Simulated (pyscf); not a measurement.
PySCF, gas phase, ωB97X-D3(BJ)/def2-SVP geometries.

**Question.** PBE/def2-TZVP puts the barrier of `[BrH]` + `[NH2][SiH2][Br]` → `[Br][SiH2][Br]` + `[NH3]` (four-centre exchange; singlet surface; Br–H, N–Si broken, Br–Si, H–N formed) at -3.1 kcal/mol and the reaction energy at -7.5 kcal/mol, from the separated reactants. What do r²SCAN/def2-TZVP, M06-2X/def2-TZVP, ωB97M-D3(BJ)/def2-TZVP give on the same structures?

**Answer.** r²SCAN: ΔE‡ = -3.3 kcal/mol, ΔE = -7.1 kcal/mol; M06-2X: ΔE‡ = -2.2 kcal/mol, ΔE = -6.4 kcal/mol; ωB97M-D3(BJ): ΔE‡ = -0.1 kcal/mol, ΔE = -6.1 kcal/mol. PBE's barrier matches one of them and lies within 3.1 kcal/mol of the others. Its reaction energy lies under all of them, by 0.4 to 1.4 kcal/mol. On the reactant side the descent ends in a complex, 5.2 kcal/mol under the separated species and 3.7 kcal/mol under the saddle at ωB97X-D3(BJ)/def2-TZVP. On the product side the descent ends in an adduct with a N–Si contact, 3.1 kcal/mol under the separated species and 10.9 kcal/mol under the saddle at ωB97X-D3(BJ)/def2-TZVP. At PBE, r²SCAN, M06-2X the saddle lies under the separated reactants, which points to a path from their complex (located at ωB97X-D3(BJ) alone). What is counted as broken (N–Si) persists as a longer contact in the product adduct; parting that adduct is a step of its own. One saddle was located; it need not be the lowest between these sides. Elements up to Kr have no core potential and no relativistic terms here.
